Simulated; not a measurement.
[H···H···SiH2], singlet: the ladder up to RCCSDTQ

Geometry: a point of a hydrogen-transfer path between rigid fragments, not a stationary point.

```yaml
atoms:
  - { symbol: H, position_ang: [-2.4243, 0.0549, 0.0000] }
  - { symbol: H, position_ang: [-1.5373, 0.0549, 0.0000] }
  - { symbol: Si, position_ang: [0.0917, 0.0549, 0.0000] }
  - { symbol: H, position_ang: [0.7038, -0.8194, 1.0900] }
  - { symbol: H, position_ang: [0.7038, -0.8194, -1.0900] }
```

Basis cc-pVDZ. Correlated methods freeze the noble-gas cores, which leaves 8 electrons in 33 orbitals. Prefix R: restricted or restricted open-shell reference; prefix U: unrestricted. Active spaces: pair = (2e, 2o) about the gap; valence = (8e, 8o) chosen from the atoms' valence shells.

Full CI isn't at hand for all of this; RCCSDTQ serves as the reference, and is uncertain by about the last step of the cluster series. The frozen core follows each run's orbitals, which can shift R against U totals by a few meV.

Unrestricted rows (U) aren't spin-pure: their determinants' ⟨S²⟩ exceeds S(S+1) by up to 0.61, so they mix in states of higher spin.

```
UHF ⟨S²⟩                          : 0.607
T1 diagnostic (RCCSD)             : 0.0186
largest doubles amplitude (RCCSD) : 0.146
```

```csv
level,E − E(RCCSDTQ) (meV),share of correlation (%),wall time
RHF,4641,0.00,–
UHF,4382,5.57,–
RMP2,1161,74.98,–
UMP2,1327,71.41,–
CISD,441,90.50,1 s
RCCSD,146,96.85,–
UCCSD,198,95.73,–
RCCSD(T),34,99.27,0.76 s
UCCSD(T),68,98.54,3.4 s
BCCD(T),34,99.27,0.77 s
RCCSDT,6,99.87,–
UCCSDT,9,99.80,–
RCCSDT(Q),1,99.98,3.8 s
UCCSDT(Q),1,99.98,18 s
UCCSDTQ,1,99.99,36 s (H100)
CASSCF (pair space),4009,13.61,–
NEVPT2 (pair space),917,80.25,0.59 s
MRCISD (pair space),291,93.73,–
MRCISD+Q (pair space),-13,100.27,0.88 s
CASSCF (valence space),2596,44.07,–
NEVPT2 (valence space),803,82.69,3.3 s
MRCISD (valence space),143,96.93,–
MRCISD+Q (valence space),18,99.61,3.8 s
```

The correlation energy at RCCSDTQ, counted from RHF, is -4.641 eV. That run took 22 s on 2 threads of AMD EPYC 7R13 with a shared H100 80 GB, shared host.

Times hold each run's SCF and search for its determinant on a shared host, so for small cases they say little of a method's own cost; rows without a card ran on 1 thread of AMD EPYC 7R13.

Natural occupations of CASSCF (valence space) about the gap: 1.984 1.975 1.972 1.872 0.128 0.027 0.023 0.019; effectively unpaired electrons, Σ n²(2−n)², 0.13.
